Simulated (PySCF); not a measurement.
C₂H₅O₂, charge +1, singlet, at the geometry of the source list; CCSD(T)/STO-3G run with PySCF.

PySCF was given this input:
```python
from pyscf import gto, scf, cc

mol = gto.Mole()
mol.atom = '''
    C    -0.07943100    0.61048000   -0.06917100
    O     0.08695300    1.81600400   -0.06917100
    O    -1.31588000    0.04088400   -0.06917100
    H    -1.94707700    0.78950200   -0.06917100
    C     0.99434500   -0.43682800   -0.06917100
    H     1.96875800    0.04778500   -0.06917100
    H     0.88923000   -1.07243300    0.81257600
    H     0.88923000   -1.07243300   -0.95091800
    H    -1.48613000   -0.72296300    0.55336600
'''
mol.basis = 'sto-3g'
mol.charge = 1
mol.verbose = 4
mol.build()

mf = scf.RHF(mol)
mf.kernel()

mycc = cc.CCSD(mf)
mycc.kernel()
et = mycc.ccsd_t()
print('E(CCSD(T)) = %.10f' % (mycc.e_tot + et))
```

### Question
Predict the main parts of the log of this PySCF run.

### Answer

```
PySCF version 2.14.0

[INPUT] verbose = 4
[INPUT] num. atoms = 9
[INPUT] num. electrons = 32
[INPUT] charge = 1
[INPUT] spin (= nelec alpha-beta = 2S) = 0
[INPUT] symmetry False subgroup None
[INPUT] Mole.unit = angstrom
[INPUT] Symbol           X                Y                Z      unit          X                Y                Z       unit  Magmom
[INPUT]  1 C     -0.079431000000   0.610480000000  -0.069171000000 AA   -0.150102835800   1.153640004524  -0.130714245762 Bohr   0.0
[INPUT]  2 O      0.086953000000   1.816004000000  -0.069171000000 AA    0.164317355709   3.431750201115  -0.130714245762 Bohr   0.0
[INPUT]  3 O     -1.315880000000   0.040884000000  -0.069171000000 AA   -2.486652812793   0.077259562877  -0.130714245762 Bohr   0.0
[INPUT]  4 H     -1.947077000000   0.789502000000  -0.069171000000 AA   -3.679442273440   1.491942554796  -0.130714245762 Bohr   0.0
[INPUT]  5 C      0.994345000000  -0.436828000000  -0.069171000000 AA    1.879039723331  -0.825485283542  -0.130714245762 Bohr   0.0
[INPUT]  6 H      1.968758000000   0.047785000000  -0.069171000000 AA    3.720413425546   0.090300562862  -0.130714245762 Bohr   0.0
[INPUT]  7 H      0.889230000000  -1.072433000000   0.812576000000 AA    1.680401161747  -2.026604656946   1.535546095395 Bohr   0.0
[INPUT]  8 H      0.889230000000  -1.072433000000  -0.950918000000 AA    1.680401161747  -2.026604656946  -1.796974586919 Bohr   0.0
[INPUT]  9 H     -1.486130000000  -0.722963000000   0.553366000000 AA   -2.808378685500  -1.366202068194   1.045710186646 Bohr   0.0

nuclear repulsion = 129.972261598038
number of shells = 17
number of NR pGTOs = 75
number of NR cGTOs = 25
basis = sto-3g
ecp = {}

******** <class 'pyscf.scf.hf.RHF'> ********
method = RHF
initial guess = minao
damping factor = 0
level_shift factor = 0
DIIS = <class 'pyscf.scf.diis.CDIIS'>
diis_start_cycle = 1
diis_space = 8
diis_damp = 0
SCF conv_tol = 1e-09
SCF conv_tol_grad = None
SCF max_cycles = 50
direct_scf = True
direct_scf_tol = 1e-13
Set gradient conv threshold to 3.16228e-05
Initial guess from minao.
init E= -226.338546921788
  HOMO = -0.329618189735746  LUMO = 0.125355408887669  gap/eV = 12.38046
cycle= 1 E= -224.929251512136  delta_E= 1.41  |g|= 0.769  |ddm|=  3.6
  HOMO = -0.447151158107508  LUMO = 0.00033224826495637  gap/eV = 12.17664
cycle= 2 E= -225.010955418993  delta_E= -0.0817  |g|= 0.74  |ddm|= 1.75
  HOMO = -0.608205242387739  LUMO = -0.00611792773518949  gap/eV = 16.38363
cycle= 3 E= -225.145538052533  delta_E= -0.135  |g|= 0.0627  |ddm|= 0.808
  HOMO = -0.630617799344129  LUMO = 0.0179277187755471  gap/eV = 17.64782
cycle= 4 E= -225.148467693266  delta_E= -0.00293  |g|= 0.0233  |ddm|= 0.158
  HOMO = -0.636022744523932  LUMO = 0.0144863342498214  gap/eV = 17.70125
cycle= 5 E= -225.14891762479  delta_E= -0.00045  |g|= 0.0106  |ddm|= 0.0652
  HOMO = -0.638962772918888  LUMO = 0.0141160339577371  gap/eV = 17.77118
cycle= 6 E= -225.149003683289  delta_E= -8.61e-05  |g|= 0.00295  |ddm|= 0.0349
  HOMO = -0.639939887030183  LUMO = 0.0148816915791161  gap/eV = 17.81860
cycle= 7 E= -225.14900786482  delta_E= -4.18e-06  |g|= 0.000616  |ddm|= 0.00697
  HOMO = -0.64001970301487  LUMO = 0.0148049781774228  gap/eV = 17.81869
cycle= 8 E= -225.149008149794  delta_E= -2.85e-07  |g|= 0.000135  |ddm|= 0.00194
  HOMO = -0.639997924960866  LUMO = 0.014816609062169  gap/eV = 17.81841
cycle= 9 E= -225.149008174268  delta_E= -2.45e-08  |g|= 7.31e-05  |ddm|= 0.00044
  HOMO = -0.639998596341002  LUMO = 0.0148215731767882  gap/eV = 17.81856
cycle= 10 E= -225.14900818477  delta_E= -1.05e-08  |g|= 3.04e-05  |ddm|= 0.000364
  HOMO = -0.640000505921017  LUMO = 0.0148202499377454  gap/eV = 17.81858
cycle= 11 E= -225.149008186696  delta_E= -1.93e-09  |g|= 8.54e-06  |ddm|= 0.000193
  HOMO = -0.640002511430967  LUMO = 0.014819534940712  gap/eV = 17.81862
cycle= 12 E= -225.149008186793  delta_E= -9.77e-11  |g|= 1.53e-06  |ddm|= 4.77e-05
  HOMO = -0.640002218097197  LUMO = 0.014819583514074  gap/eV = 17.81861
Extra cycle  E= -225.149008186795  delta_E= -1.93e-12  |g|= 7.88e-07  |ddm|= 2.76e-06
converged SCF energy = -225.149008186795

******** <class 'pyscf.cc.ccsd.CCSD'> ********
CC2 = 0
CCSD nocc = 16, nmo = 25
max_cycle = 50
direct = 0
conv_tol = 1e-07
conv_tol_normt = 1e-05
diis_space = 6
diis_start_cycle = 0
diis_start_energy_diff = 1e+09
Init t2, MP2 energy = -225.370072608149  E_corr(MP2) -0.221064421353401
Init E_corr(CCSD) = -0.221064421353716
cycle = 1  E_corr(CCSD) = -0.244602659661035  dE = -0.0235382383  norm(t1,t2) = 0.0684035
cycle = 2  E_corr(CCSD) = -0.257524136843662  dE = -0.0129214772  norm(t1,t2) = 0.0245024
cycle = 3  E_corr(CCSD) = -0.260994621280615  dE = -0.00347048444  norm(t1,t2) = 0.0116787
cycle = 4  E_corr(CCSD) = -0.263815670613398  dE = -0.00282104933  norm(t1,t2) = 0.00490253
cycle = 5  E_corr(CCSD) = -0.263781889636126  dE = 3.37809773e-05  norm(t1,t2) = 0.00113259
cycle = 6  E_corr(CCSD) = -0.263720807152757  dE = 6.10824834e-05  norm(t1,t2) = 0.000427343
cycle = 7  E_corr(CCSD) = -0.263708372558332  dE = 1.24345944e-05  norm(t1,t2) = 0.00017876
cycle = 8  E_corr(CCSD) = -0.263711010926408  dE = -2.63836808e-06  norm(t1,t2) = 9.56353e-05
cycle = 9  E_corr(CCSD) = -0.263710543942089  dE = 4.66984318e-07  norm(t1,t2) = 4.86471e-05
cycle = 10  E_corr(CCSD) = -0.263713437431525  dE = -2.89348944e-06  norm(t1,t2) = 2.40054e-05
cycle = 11  E_corr(CCSD) = -0.263712722996167  dE = 7.14435358e-07  norm(t1,t2) = 6.98055e-06
cycle = 12  E_corr(CCSD) = -0.263712426586725  dE = 2.96409442e-07  norm(t1,t2) = 2.9476e-06
cycle = 13  E_corr(CCSD) = -0.263712139008432  dE = 2.87578293e-07  norm(t1,t2) = 1.26072e-06
cycle = 14  E_corr(CCSD) = -0.263712080448575  dE = 5.85598569e-08  norm(t1,t2) = 5.04015e-07
CCSD converged
E(CCSD) = -225.4127202672438  E_corr = -0.2637120804485751
CCSD(T) correction = -0.0054731643270198
E(CCSD(T)) = -225.4181934316
```
